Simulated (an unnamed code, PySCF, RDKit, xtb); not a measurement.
# Which structure has the formula C2H4Li+?

Task: start from the formula C2H4Li+ (charge +1), draw up candidate structures, narrow them down in stages, and characterise the one that lies lowest at 298.15 K.

The funnel: GFN2-xTB relaxations, single points with a density functional, relaxations at PBE0-D4/def2-TZVP, harmonic vibrations, and a last energy at a higher level. All values are calculated.

7 further runs of the same task are left out: 7 set aside as unsound or not needed.

## Step 1: Drawing up candidates

A program enumerates the bonding patterns with one Lewis structure each (two rings at most, one unusual centre or charged pair), with their diastereomers. O–O, O–halogen and N–halogen bonds and N–N–N chains are not drawn. That gives 2 candidates.

```
label           SMILES     spin
 c544       [Li][CH+]C  singlet
 c829  [Li][CH2][CH2+]  singlet
```

Candidates are built by distance geometry, with a force field where one applies, in up to four conformers (letters a to d). 6 starts with atoms placed at random are added, to find patterns that the rules miss.

## Step 2: First filter: tight binding

All 8 starts are relaxed the same way. One of them, c636 (atoms placed at random), in full:

Input file start.xyz:

```xyz
7
c636
C     -0.232520     0.856330     1.081860
C      0.610280     0.843320    -0.269290
Li     0.649630    -1.426370     0.128790
H     -0.714430    -0.603850    -1.339390
H     -0.051890     0.537920    -1.527200
H      0.551480    -0.071830     1.796140
H     -0.183100     2.019410     1.048650
```

Started as:

```sh
xtb start.xyz --gfn 2 --opt --chrg 1
```

Standard output, cut to the lines that bear on the results:

```text
* xtb version 6.7.1
[...]
          :  # basis functions                  16          :
[...]
          :  # electrons                        12          :
[...]
          :  Hamiltonian                  GFN2-xTB          :
[...]
          :  net charge                          1          :
          :  unpaired electrons                  0          :
[...]
   *** convergence criteria satisfied after 20 iterations ***
[...]
   *** GEOMETRY OPTIMIZATION CONVERGED AFTER 34 ITERATIONS ***
[...]
   *** convergence criteria satisfied after 3 iterations ***
[...]
         ::                     SUMMARY                     ::
         :::::::::::::::::::::::::::::::::::::::::::::::::::::
         :: total energy              -6.145809365069 Eh    ::
         :: gradient norm              0.000703176312 Eh/a0 ::
         :: HOMO-LUMO gap              4.386581097746 eV    ::
         ::.................................................::
         :: SCC energy                -6.265508285615 Eh    ::
         :: -> isotropic ES            0.128304431321 Eh    ::
         :: -> anisotropic ES         -0.007902688051 Eh    ::
         :: -> anisotropic XC          0.006260761675 Eh    ::
         :: -> dispersion             -0.001525241598 Eh    ::
         :: repulsion energy           0.119698920546 Eh    ::
         :: add. restraining           0.000000000000 Eh    ::
         :: total charge               1.000000000000 e     ::
         :::::::::::::::::::::::::::::::::::::::::::::::::::::
[...]
         6        2.0000           -0.6209510             -16.8969 (HOMO)
         7                         -0.4597471             -12.5104 (LUMO)
[...]
     #   Z          covCN         q      C6AA      α(0)
     1   6 C        3.466    -0.103    24.849     7.490
     2   6 C        3.481    -0.106    24.630     7.415
     3   3 Li       1.286     0.737    30.036    16.583
     4   1 H        0.925     0.118     1.630     1.997
     5   1 H        0.925     0.118     1.628     1.996
     6   1 H        0.925     0.118     1.630     1.996
     7   1 H        0.925     0.118     1.629     1.996
[...]
     #   Z sym  total        # sym  WBO       # sym  WBO       # sym  WBO
 ---------------------------------------------------------------------------
     1   6 C    3.979 --     2 C    1.907     7 H    0.938     6 H    0.938
                             3 Li   0.191
     2   6 C    3.980 --     1 C    1.907     5 H    0.937     4 H    0.937
                             3 Li   0.195
     3   3 Li   0.488 --     2 C    0.195     1 C    0.191
     4   1 H    0.986 --     2 C    0.937
     5   1 H    0.986 --     2 C    0.937
     6   1 H    0.986 --     1 C    0.938
     7   1 H    0.986 --     1 C    0.938
 ---------------------------------------------------------------------------
[...]
molecular dipole:
                 x           y           z       tot (Debye)
 q only:        2.084      -1.119       0.201
   full:        2.455      -1.450       0.192       7.263
molecular quadrupole (traceless):
[...]
          | TOTAL ENERGY               -6.145809365069 Eh   |
          | GRADIENT NORM               0.000703176312 Eh/α |
          | HOMO-LUMO GAP               4.386581097746 eV   |
           -------------------------------------------------
[...]
```

## Step 3: What the search left

8 of the 8 relaxations converged; 3 ended on a minimum already found. 5 distinct structures remain:

```
label             start            SMILES after     spin  energy (kcal/mol)           note
 c636  random and drawn      [Li]1[CH2][CH2]1 ‡  singlet                0.0               
 c878            random  [H][H][Li]1[CH][CH]1 ‡  singlet               38.3               
 c548  random and drawn              [Li][CH+]C  singlet               45.1               
 c486            random   [CH][CH].[H][H][Li] ‡  singlet               51.1     fell apart
 c719            random   [H][H].[Li][C][CH2] ‡  singlet               68.9  loosely bound
```

‡ marks the bonded skeleton alone, with all bonds drawn single: no Lewis structure was assigned that passes a check against the bond lengths.

## Step 4: Screening with a density functional

A choice of the minima (the low ones first, few conformers of a pattern, up to a cap) and the lowest that fell apart get a single point at r2SCAN-D4/def2-SVP on the tight-binding geometry, and one at HF/STO-3G for comparison. The lowest singlets are also tried as triplets at the same geometry (label ending in t). The first, c636:

Input file input.yaml:

```yaml
crystal:
  periodic: [false, false, false]
  atoms:
    - {symbol: C, position_ang: [-0.010237, 0.583489, 0.789414]}
    - {symbol: C, position_ang: [-0.199482, 0.379531, -0.515038]}
    - {symbol: Li, position_ang: [1.585169, -1.021859, 0.092446]}
    - {symbol: H, position_ang: [-0.957688, -0.312233, -0.868739]}
    - {symbol: H, position_ang: [0.233727, 1.046211, -1.252870]}
    - {symbol: H, position_ang: [-0.606338, 0.061095, 1.529585]}
    - {symbol: H, position_ang: [0.584298, 1.418695, 1.144762]}
basis:
  gaussian:
    orbitals: def2-SVP
total_charge: 1
hamiltonian:
  xc: r2scan
  dispersion: d4
scf:
  lower_state_search: "off"
```

Started as:

```sh
dft run input.yaml --threads 2 --pin off --max-ram 4350MiB --events-out events.jsonl --progress --plain --runs-dir runs
```

Standard output:

```text
Warning: RAYON_NUM_THREADS=2 ignored (pool sized by the plan → 2); use --threads N
Functional definition: r2SCAN
  name "r2SCAN"
  parameter k0 = 0.174
  parameter k1 = 0.065
  parameter a1 = 4.9479
  exchange = r2scan_x(k0 = k0, k1 = k1, a1 = a1)
  correlation = r2scan_c
these checks for a lower state are left out or cut short: stability, starts, cluster_reference, orbital_swaps, neighbouring_geometries, increment
684 factors; their error is unknown
mean field evaluation 1: about -2322.5281 eV, gradient 6.5e1 eV
mean field evaluation 2: about -2316.6170 eV, gradient 7.9e1 eV
mean field evaluation 4: about -2334.1523 eV, gradient 7.6e-1 eV
mean field evaluation 8: about -2334.1163 eV, gradient 2.1e-1 eV
mean field -2334.11637548 eV, -85.7771946780 hartree, gradient 7.1e-6 eV, S^2 0.000000; 0 other end points of the search recorded, 0 dependent functions left out
reference -2334.11638817 eV, -85.7771951443 hartree; 9, 9 occupied and 48, 48 virtual orbitals, 684 factors
Total energy: -2334.12975990 eV, -85.7776865462 hartree
Checks for a lower state left out: stability, starts, cluster_reference, orbital_swaps, neighbouring_geometries, increment
```

Run time: 0.58 s. Hardware: 2 threads of Intel Xeon Platinum 8488C (Sapphire Rapids), shared host.

Relative energies in kcal/mol, each column from its lowest structure that stays in one piece:

```
label                  SMILES     spin  GFN2-xTB  HF/STO-3G  r2SCAN-D4/def2-SVP
 c636      [Li]1[CH2][CH2]1 ‡  singlet       0.0        0.0                 0.0
 c548              [Li][CH+]C  singlet      45.1       36.6                49.0
 c878  [H][H][Li]1[CH][CH]1 ‡  singlet      38.3       71.3                57.4
 c486   [CH][CH].[H][H][Li] ‡  singlet      51.1      118.8                76.7
c548t              [Li][CH+]C  triplet         –          –                79.0
 c719   [H][H].[Li][C][CH2] ‡  singlet      68.9       88.4                83.7
c636t      [Li]1[CH2][CH2]1 ‡  triplet         –          –                96.6
c878t  [H][H][Li]1[CH][CH]1 ‡  triplet         –          –               179.6
```

‡ marks the bonded skeleton alone, with all bonds drawn single: no Lewis structure was assigned that passes a check against the bond lengths.

## Step 5: Third filter: density-functional geometries

3 candidates are relaxed at PBE0-D4/def2-TZVP (chosen among the lowest in one piece). The first, c636:

Edit input.yaml of step 4 so:

```diff
@@ -12,6 +12,6 @@
   gaussian:
-    orbitals: def2-SVP
+    orbitals: def2-TZVP
 total_charge: 1
 hamiltonian:
-  xc: r2scan
+  xc: pbe0
   dispersion: d4
@@ -19 +19,3 @@
   lower_state_search: "off"
+relax:
+  f_tol: 0.003
```

Started as:

```sh
dft run input.yaml --threads 2 --pin off --max-ram 4350MiB --events-out events.jsonl --progress --plain --runs-dir runs
```

Standard output, cut to the lines that bear on the results:

```text
Warning: RAYON_NUM_THREADS=2 ignored (pool sized by the plan → 2); use --threads N
[...]
Functional definition: PBE0
  name "PBE0"
[...]
665 factors; their error is unknown
[...]
mean field -2334.97949441 eV, -85.8089137134 hartree, gradient 1.6e-6 eV, S^2 0.000000; 0 other end points of the search recorded, 0 dependent functions left out
[...]
reference -2334.97951965 eV, -85.8089146412 hartree; 9, 9 occupied and 91, 91 virtual orbitals, 665 factors
relax step   1: F+E_penalty+E_count = -2335.02778229 eV  Δ(F+E_penalty+E_count) = +0.000e0 eV  max|allowed force component| = 3.410e-1 eV/Å  Δτ_max = 0.0000 Å  (14 SCF iters, accepted)
[...]
relax step   6: F+E_penalty+E_count = -2335.05770651 eV  Δ(F+E_penalty+E_count) = -1.112e-4 eV  max|allowed force component| = 3.087e-3 eV/Å  Δτ_max = 0.0074 Å  (20 SCF iters, accepted)
[...]
relax step   7: F+E_penalty+E_count = -2335.05770906 eV  Δ(F+E_penalty+E_count) = -2.546e-6 eV  max|allowed force component| = 2.875e-4 eV/Å  Δτ_max = 0.0009 Å  (20 SCF iters, accepted)
Total energy: -2335.05773472 eV, -85.8117889919 hartree
Atom 0 at    -0.033362     0.602747     0.787826 Å, force    -0.000194    -0.000081    -0.000155 eV/Å
Atom 1 at    -0.229180     0.404130    -0.518046 Å, force     0.000059     0.000239     0.000178 eV/Å
Atom 2 at     1.554436    -0.987177     0.108070 Å, force    -0.000044     0.000050     0.000107 eV/Å
Atom 3 at    -0.945116    -0.329976    -0.880264 Å, force     0.000251     0.000272     0.000221 eV/Å
Atom 4 at     0.251351     1.029930    -1.266468 Å, force    -0.000134    -0.000213     0.000139 eV/Å
Atom 5 at    -0.582574     0.037701     1.537328 Å, force     0.000212     0.000021    -0.000214 eV/Å
Atom 6 at     0.613895     1.397574     1.151113 Å, force    -0.000151    -0.000288    -0.000276 eV/Å
Dipole moment:     1.093581    -0.966994    -0.017323 e Å
Checks for a lower state left out: stability, starts, cluster_reference, orbital_swaps, neighbouring_geometries, increment
```

It took 4.5 s on 2 threads of Intel Xeon Platinum 8488C (Sapphire Rapids), shared host.

Energy change by step (eV): 0.0000, 0.1544, -0.0144, -0.0297, -0.0298, -0.0299, -0.0299.

After the run. Bond lengths: C1–C2 1.335 Å, C2–Li3 2.347 Å, C2–H4 1.088 Å, C2–H5 1.088 Å, C1–H6 1.088 Å, C1–H7 1.088 Å. Angles: C1–C2–Li3 73.5°, C1–C2–H4 121.5°, C1–C2–H5 121.5°, Li3–C2–H4 100.9°, Li3–C2–H5 100.9°, C2–C1–H6 121.5°, C2–C1–H7 121.5°, H4–C2–H5 116.8°, H6–C1–H7 116.7°.

## Step 6: The relaxed candidates

```
label     spin  r2SCAN-D4/def2-SVP (kcal/mol)  PBE0-D4/def2-TZVP, relaxed (kcal/mol)   time                                    note
 c548  singlet                           49.0                                    0.0   18 s                    same minimum as c636
 c636  singlet                            0.0                                    0.0  4.5 s                                        
 c878  singlet                           57.4                                   51.2   11 s  rearranged to [H]1[H][Li]12[CH][CH]2 ‡
```

‡ marks the bonded skeleton alone, with all bonds drawn single: no Lewis structure was assigned that passes a check against the bond lengths.

c548: Bond lengths: C1–C2 1.335 Å, C1–Li3 2.347 Å, C2–H4 1.087 Å, C1–H5 1.087 Å, C1–H6 1.088 Å, C2–H7 1.088 Å. Angles: C2–C1–Li3 73.5°, C1–C2–H4 121.5°, C1–C2–H7 121.5°, C2–C1–H5 121.5°, C2–C1–H6 121.5°, Li3–C1–H5 100.9°, Li3–C1–H6 100.8°, H4–C2–H7 116.7°, H5–C1–H6 116.8°.

c636: Bond lengths: C1–C2 1.335 Å, C2–Li3 2.347 Å, C2–H4 1.088 Å, C2–H5 1.088 Å, C1–H6 1.088 Å, C1–H7 1.088 Å. Angles: C1–C2–Li3 73.5°, C1–C2–H4 121.5°, C1–C2–H5 121.5°, Li3–C2–H4 100.9°, Li3–C2–H5 100.9°, C2–C1–H6 121.5°, C2–C1–H7 121.5°, H4–C2–H5 116.8°, H6–C1–H7 116.7°.

c878: Bond lengths: C1–C2 1.202 Å, C1–Li3 2.281 Å, C2–H5 1.072 Å, C1–H6 1.072 Å, H4–H7 0.753 Å. Angles: C2–C1–Li3 74.7°, C1–C2–H5 175.6°, C2–C1–H6 175.5°, Li3–C1–H6 109.7°.

## Step 7: Vibrations and thermal terms

The lowest few in one piece go on as finalists. Harmonic vibrations at PBE0-D4/def2-TZVP test each finalist and give the zero-point energy and the thermal terms. The first, c636:

Input file input.yaml:

```yaml
crystal:
  periodic: [false, false, false]
  atoms:
    - {symbol: C, position_ang: [-0.033362, 0.602747, 0.787826]}
    - {symbol: C, position_ang: [-0.229180, 0.404130, -0.518046]}
    - {symbol: Li, position_ang: [1.554436, -0.987177, 0.108070]}
    - {symbol: H, position_ang: [-0.945116, -0.329976, -0.880264]}
    - {symbol: H, position_ang: [0.251351, 1.029930, -1.266468]}
    - {symbol: H, position_ang: [-0.582574, 0.037701, 1.537328]}
    - {symbol: H, position_ang: [0.613895, 1.397574, 1.151113]}
basis:
  gaussian: {orbitals: def2-TZVP}
total_charge: 1
magnetization: {spin_polarized: false}
hamiltonian: {xc: {name: PBE0}, dispersion: d4}
scf: {lower_state_search: "off"}
phonons: {}
```

Started as:

```sh
dft run input.yaml --threads 2 --pin off --max-ram 4350MiB --events-out events.jsonl --progress --plain --runs-dir runs
```

Standard output, cut to the lines that bear on the results:

```text
Warning: RAYON_NUM_THREADS=2 ignored (pool sized by the plan → 2); use --threads N
Functional definition: PBE0
  name "PBE0"
[...]
665 factors; their error is unknown
[...]
mean field -2335.00944521 eV, -85.8100143853 hartree, gradient 1.5e-6 eV, S^2 0.000000; 0 other end points of the search recorded, 0 dependent functions left out
[...]
reference -2335.00947089 eV, -85.8100153290 hartree; 9, 9 occupied and 91, 91 virtual orbitals, 665 factors
[...]
665 factors; their error is unknown
mean field -2335.00934956 eV, -85.8100108703 hartree, gradient 1.4e-6 eV, S^2 0.000000; 0 other end points of the search recorded, 0 dependent functions left out
[...]
reference -2335.00937524 eV, -85.8100118138 hartree; 9, 9 occupied and 91, 91 virtual orbitals, 665 factors
[...]
665 factors; their error is unknown
[...]
Total energy: -2335.05773899 eV, -85.8117891491 hartree
Atom 0 at    -0.033362     0.602747     0.787826 Å, force    -0.000186    -0.000134    -0.000123 eV/Å
Atom 1 at    -0.229180     0.404130    -0.518046 Å, force    -0.000010     0.000270     0.000131 eV/Å
Atom 2 at     1.554436    -0.987177     0.108070 Å, force    -0.000033     0.000043     0.000117 eV/Å
Atom 3 at    -0.945116    -0.329976    -0.880264 Å, force     0.000265     0.000262     0.000242 eV/Å
Atom 4 at     0.251351     1.029930    -1.266468 Å, force    -0.000108    -0.000205     0.000139 eV/Å
Atom 5 at    -0.582574     0.037701     1.537328 Å, force     0.000221     0.000039    -0.000231 eV/Å
Atom 6 at     0.613895     1.397574     1.151113 Å, force    -0.000149    -0.000275    -0.000276 eV/Å
Dipole moment:     1.093580    -0.966994    -0.017323 e Å
Vibrations: 147.65 255.33 358.14 829.78 1038.55 1066.21 1098.95 1239.69 1377.22 1468.28 1670.08 3126.57 3136.52 3210.09 3234.15 cm⁻¹, zero-point energy 1.441763 eV
Checks for a lower state left out: stability, starts, cluster_reference, orbital_swaps, neighbouring_geometries, increment
```

Wall time 22 s (2 threads of Intel Xeon Platinum 8488C (Sapphire Rapids), shared host).

## Step 8: Thermal terms of the finalists

At 298.15 K and 1 atm, ideal gas, rigid rotor and harmonic oscillator:

```
label                    SMILES     spin  point group  lowest mode (cm⁻¹)  zero-point (kcal/mol)  G − E (kcal/mol)
 c636        [Li]1[CH2][CH2]1 ‡  singlet          C2v                 148                   33.2              17.9
 c878  [H]1[H][Li]12[CH][CH]2 ‡  singlet           C1                  8i                   25.8               7.9
```

Chiral structures get −RT ln 2 for their mirror image.

‡ marks the bonded skeleton alone, with all bonds drawn single: no Lewis structure was assigned that passes a check against the bond lengths.

c878 keeps an imaginary mode, a small one that points to a nearly free motion; the harmonic terms are rough for it.

## Step 9: Energies at the top level

Single points at CCSD(T)/def2-TZVPP on the refined geometries decide the order.

c636, CCSD(T)/def2-TZVPP:

Edit input.yaml of step 7 so:

```diff
@@ -11,7 +11,7 @@
 basis:
-  gaussian: {orbitals: def2-TZVP}
+  gaussian:
+    orbitals: def2-TZVPP
+correlation:
+  method: ccsd_t
+  frozen_orbitals: {C: 1, Li: 0, H: 0}
 total_charge: 1
-magnetization: {spin_polarized: false}
-hamiltonian: {xc: {name: PBE0}, dispersion: d4}
-scf: {lower_state_search: "off"}
-phonons: {}
```

Started as:

```sh
dft run input.yaml --threads 2 --pin off --max-ram 4350MiB --events-out events.jsonl --progress --plain --runs-dir runs
```

Standard output, cut to the lines that bear on the results:

```text
Warning: RAYON_NUM_THREADS=2 ignored (pool sized by the plan → 2); use --threads N
Functional definition: HF
  name "HF"
[...]
830 factors; integrals over basis functions are off by at most 9.4e-4 eV
[...]
mean field -2322.11840729 eV, -85.3362774796 hartree, gradient 3.3e-6 eV, S^2 0.000000; 0 other end points of the search recorded, 0 dependent functions left out
2 core orbitals not correlated: weight in the atoms' cores, before any rotation towards them, 1.000 or more for the frozen orbitals, at most 0.000 for the correlated occupied ones
reference -2322.11840729 eV, -85.3362774796 hartree; 7, 7 occupied and 128, 128 virtual orbitals, 830 factors
second order -9.88090765 eV of doubles, -0.00000000 eV of singles
cycle   1  -10.36229777 eV  change   -4.8e-1 eV  update   6.2e-2
[...]
cycle   8  -10.67146381 eV  change   -1.7e-6 eV  update   1.2e-5
perturbative correction -0.39953594 eV, -0.0146826750 hartree
Total energy: -2333.18940705 eV, -85.7431292163 hartree
```

Run time: 4.5 s. Hardware: 2 threads of Intel Xeon Platinum 8488C (Sapphire Rapids), shared host; peak memory 0.79 GiB.

## Step 10: c878 at CCSD(T)/def2-TZVPP

Input file input.yaml:

```yaml
crystal:
  periodic: [false, false, false]
  atoms:
    - {symbol: C, position_ang: [1.004187, -1.703763, 0.161356]}
    - {symbol: C, position_ang: [-0.190340, -1.837286, 0.196889]}
    - {symbol: Li, position_ang: [0.198521, -0.343385, -1.482245]}
    - {symbol: H, position_ang: [-0.287728, 1.610472, -1.562732]}
    - {symbol: H, position_ang: [-1.244137, -2.009801, 0.290689]}
    - {symbol: H, position_ang: [2.073737, -1.639290, 0.193032]}
    - {symbol: H, position_ang: [-0.262379, 1.443373, -2.296688]}
basis:
  gaussian:
    orbitals: def2-TZVPP
total_charge: 1
correlation:
  method: ccsd_t
  frozen_orbitals: {C: 1, Li: 0, H: 0}
```

Started as:

```sh
dft run input.yaml --threads 2 --pin off --max-ram 4350MiB --events-out events.jsonl --progress --plain --runs-dir runs
```

Standard output, cut to the lines that bear on the results:

```text
Warning: RAYON_NUM_THREADS=2 ignored (pool sized by the plan → 2); use --threads N
Functional definition: HF
  name "HF"
[...]
821 factors; integrals over basis functions are off by at most 1.2e-3 eV
[...]
mean field -2320.08643961 eV, -85.2616040446 hartree, gradient 1.4e-6 eV, S^2 0.000000; 0 other end points of the search recorded, 0 dependent functions left out
2 core orbitals not correlated: weight in the atoms' cores, before any rotation towards them, 1.000 or more for the frozen orbitals, at most 0.000 for the correlated occupied ones
reference -2320.08643961 eV, -85.2616040446 hartree; 7, 7 occupied and 128, 128 virtual orbitals, 821 factors
second order -10.05138209 eV of doubles, -0.00000000 eV of singles
cycle   1  -10.33345816 eV  change   -2.8e-1 eV  update   7.4e-2
[...]
cycle   8  -10.72758138 eV  change   -1.4e-5 eV  update   1.4e-5
perturbative correction -0.43902397 eV, -0.0161338333 hartree
Total energy: -2331.25304496 eV, -85.6719692221 hartree
```

Wall time 5.1 s (2 threads of Intel Xeon Platinum 8488C (Sapphire Rapids), shared host); peak memory 0.77 GiB.

## Step 11: The ranking

Energies in kcal/mol from c636; G adds the thermal terms to the CCSD(T)/def2-TZVPP energy.

```
label                    SMILES     spin  PBE0-D4/def2-TZVP  HF/def2-TZVPP  MP2/def2-TZVPP  CCSD(T)/def2-TZVPP     G  share at equilibrium     T1
 c636        [Li]1[CH2][CH2]1 ‡  singlet                0.0            0.0             0.0                 0.0   0.0               100.0 %  0.010
 c878  [H]1[H][Li]12[CH][CH]2 ‡  singlet               51.2           46.9            42.9                44.7  34.6               < 0.1 %  0.011
```

‡ marks the bonded skeleton alone, with all bonds drawn single: no Lewis structure was assigned that passes a check against the bond lengths.

Lowest found: c636, `[Li]1[CH2][CH2]1` ‡, a singlet of point group C2v. Bond lengths: C1–C2 1.335 Å, C2–Li3 2.347 Å, C2–H4 1.088 Å, C2–H5 1.088 Å, C1–H6 1.088 Å, C1–H7 1.088 Å. Angles: C1–C2–Li3 73.5°, C1–C2–H4 121.5°, C1–C2–H5 121.5°, Li3–C2–H4 100.9°, Li3–C2–H5 100.9°, C2–C1–H6 121.5°, C2–C1–H7 121.5°, H4–C2–H5 116.8°, H6–C1–H7 116.7°.

```xyz
7

C    -0.0334    0.6027    0.7878
C    -0.2292    0.4041   -0.5180
Li    1.5544   -0.9872    0.1081
H    -0.9451   -0.3300   -0.8803
H     0.2514    1.0299   -1.2665
H    -0.5826    0.0377    1.5373
H     0.6139    1.3976    1.1511
```

‡ marks the bonded skeleton alone, with all bonds drawn single: no Lewis structure was assigned that passes a check against the bond lengths.

(Continued in part 2 of 2.)
